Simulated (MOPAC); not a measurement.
# MgNH2Cl (SMILES [NH2][Mg][Cl]): PM6-D3H4X

Aim: the vertical ionisation energy of MgNH2Cl at PM6-D3H4X, from 2 runs. 

The results are computed with MOPAC 23.2.5.

4 further runs of the same task are left out: 4 set aside as unsound or not needed.

## (1) Starting point

MgNH2Cl has 5 atoms, charge 0, and is taken as a singlet. SMILES: `[NH2][Mg][Cl]`. The shape was relaxed beforehand at PM6-D3H4X.

Bond lengths: N1–Mg2 1.905 Å, Mg2–Cl3 2.191 Å, N1–H4 1.016 Å, N1–H5 1.016 Å. Angles: N1–Mg2–Cl3 177.9°, Mg2–N1–H4 114.7°, Mg2–N1–H5 114.7°, H4–N1–H5 110.2°.

## (2) The harmonic vibrations at PM6-D3H4X

calc.mop reads:

```
PM6-D3H4X THERMO FORCE SINGLET AUX(PRECISION=9) THREADS=1
ClH2MgN frequencies

N -0.555367 1 0.606631 1 -0.547497 1
Mg 0.631871 1 -0.545460 1 0.396597 1
Cl 2.054425 1 -1.852227 1 1.430542 1
H -0.871947 1 1.415594 1 -0.020030 1
H -1.346763 1 0.138811 1 -0.980713 1
```

Command:

```
$ mopac calc.mop
```

calc.out:

```text
MOPAC v23.2.5
PM6-D3H4X CALCULATION RESULTS
[...]
           Empirical Formula: H2 N Mg Cl  =     5 atoms
      MOLECULAR POINT GROUP   :   Cs
[...]
 DIPOLE           X         Y         Z       TOTAL
 POINT-CHG.    -2.111    -0.979     0.004     2.327
 HYBRID         0.139    -0.755     0.003     0.768
 SUM           -1.973    -1.734     0.007     2.627
          GRADIENT NORM =   0.02234
[...]
          ZERO POINT ENERGY      14.793 KCAL/MOL
[...]
 FREQUENCY           124.54         N 1 -- Mg2         +22.9% (329.3%)      0.0%
[...]
 FREQUENCY           127.98         N 1 -- Mg2         +36.6% (204.1%)      0.0%
[...]
 FREQUENCY           885.72         N 1 -- H 5         +25.4% ( 87.9%)      6.4%
[...]
 FREQUENCY          1659.98         N 1 -- H 5         +28.1% ( 57.9%)      4.9%
[...]
 FREQUENCY          2790.83         N 1 -- H 5         +27.0% ( 73.1%)     97.4%
[...]
 FREQUENCY          2929.13         N 1 -- H 4         +25.7% ( 68.0%)     99.3%
[...]
   TEMP. (K)   PARTITION FUNCTION   H.O.F.    ENTHALPY  HEAT CAPACITY ENTROPY
                                   KCAL/MOL   CAL/MOLE    CAL/K/MOL  CAL/K/MOL
 298.00  VIB.     0.6065D+01                  1226.4561     7.5023     7.6975
         ROT.     0.2012D+05                   888.2803     2.9808    22.6729
         INT.     0.1220D+06                  2114.7364    10.4831    30.3704
         TRA.     0.6378D+27                  1480.4672     4.9680    38.8891
         TOT.                      -33.311    3595.2036    15.4511    69.2595
 200.00  VIB.     0.3009D+01                   584.0908     5.5319     5.1098
         ROT.     0.1106D+05                   596.1613     2.9808    21.4842
[...]
           FORCE CONSTANT IN CARTESIAN COORDINATES (Millidynes/A)
    ATOM   CHEMICAL       X               Y               Z
   NUMBER   SYMBOL  FORCE CONSTANT  FORCE CONSTANT  FORCE CONSTANT
      1       N        4.546273        1.898403        5.920934
      2      Mg        5.053199        0.218038        0.392142
      3      Cl        2.346801        0.038005        0.034580
      4       H        1.381651        0.752588        3.541862
      5       H        1.381156        0.772959        3.521986
[...]
 * JOB ENDED NORMALLY *
[...]
```

Wall time 0.1 s (1 thread of Arm Neoverse N1, shared host).

## (3) The doublet cation: the energy at PM6-D3H4X

run.mop reads:

```
charge=1 disp uhf doublet 1scf pm6-d3h4x threads=1 aux(precision=6)
ClH2MgN charge 1

N     -0.555367 1     0.606631 1    -0.547497 1
Mg     0.631871 1    -0.545460 1     0.396597 1
Cl     2.054425 1    -1.852227 1     1.430542 1
H     -0.871947 1     1.415594 1    -0.020030 1
H     -1.346763 1     0.138811 1    -0.980713 1
```

Command:

```
$ mopac run.mop
```

run.out:

```text
MOPAC v23.2.5
PM6-D3H4X CALCULATION RESULTS
[...]
           Empirical Formula: H2 N Mg Cl  =     5 atoms
      MOLECULAR POINT GROUP   :   Cs
[...]
     SCF FIELD WAS ACHIEVED
[...]
                              SUM =        165.66158 KCAL/MOL = FINAL HEAT OF FORMATION
          TOTAL ENERGY            =       -477.51584 EV
          ELECTRONIC ENERGY       =       -910.51782 EV
          CORE-CORE REPULSION     =        433.00198 EV
          COSMO AREA              =        101.50 SQUARE ANGSTROMS
          COSMO VOLUME            =         81.47 CUBIC ANGSTROMS
          IONIZATION POTENTIAL    =         14.912503 EV
          ALPHA SOMO LUMO (EV)    =        -14.915 -6.139
          BETA  SOMO LUMO (EV)    =        -14.913 -8.157
          NO. OF ALPHA ELECTRONS  =          8
          NO. OF BETA  ELECTRONS  =          7
          MOLECULAR WEIGHT        =         75.7805         POINT GROUP:  Cs
[...]
                             CARTESIAN COORDINATES
   1    N       -0.555367000     0.606631000    -0.547497000
   2   Mg        0.631871000    -0.545460000     0.396597000
   3   Cl        2.054425000    -1.852227000     1.430542000
   4    H       -0.871947000     1.415594000    -0.020030000
   5    H       -1.346763000     0.138811000    -0.980713000
           Empirical Formula: H2 N Mg Cl  =     5 atoms
      MOLECULAR POINT GROUP   :   Cs
[...]
              NET ATOMIC CHARGES AND DIPOLE CONTRIBUTIONS
  ATOM NO.   TYPE          CHARGE      No. of ELECS.   s-Pop       p-Pop       d-Pop
    1          N          -0.149508        5.1495     1.55862     3.59089
    2         Mg           0.917771        1.0822     0.76389     0.31834
    3         Cl          -0.277341        7.2773     1.99650     5.27984     0.00101
    4          H           0.254548        0.7455     0.74545
    5          H           0.254529        0.7455     0.74547
 DIPOLE           X         Y         Z       TOTAL
 POINT-CHG.    -7.220     5.892    -4.263    10.248
 HYBRID        -0.902     0.621    -0.380     1.159
 SUM           -8.123     6.513    -4.643    11.400
[...]
                    (S**2)  =    0.761048
[...]
 * JOB ENDED NORMALLY *
[...]
```

Wall time 0.04 s (1 thread of Arm Neoverse N1, shared host).

## (4) Outcome

Level: PM6-D3H4X.

| quantity | value |
| --- | --- |
| run 2, PM6-D3H4X: heat of formation | -33.3 kcal/mol |
| run 2, PM6-D3H4X: lowest harmonic wavenumber | 125 cm⁻¹ |
| run 2, PM6-D3H4X: highest harmonic wavenumber | 2929 cm⁻¹ |
| run 2, PM6-D3H4X: zero-point energy | 61.9 kJ/mol |
| doublet cation: total energy | -17.54838 Eh |
| doublet cation: HOMO energy (over α and β) | -14.91 eV |
| doublet cation: LUMO energy (over α and β) | -8.16 eV |
| doublet cation: dispersion energy | -0.59 kJ/mol |
| doublet cation: heat of formation | 165.7 kcal/mol |
| doublet cation: ⟨S²⟩ | 0.761 |
| vertical ionisation energy (to the doublet cation) | 8.628 eV |

**Reading.** Removing an electron at fixed nuclei costs 8.63 eV (199 kcal/mol). All 9 modes (run 2, PM6-D3H4X) are real, so the shape is a minimum at this level.
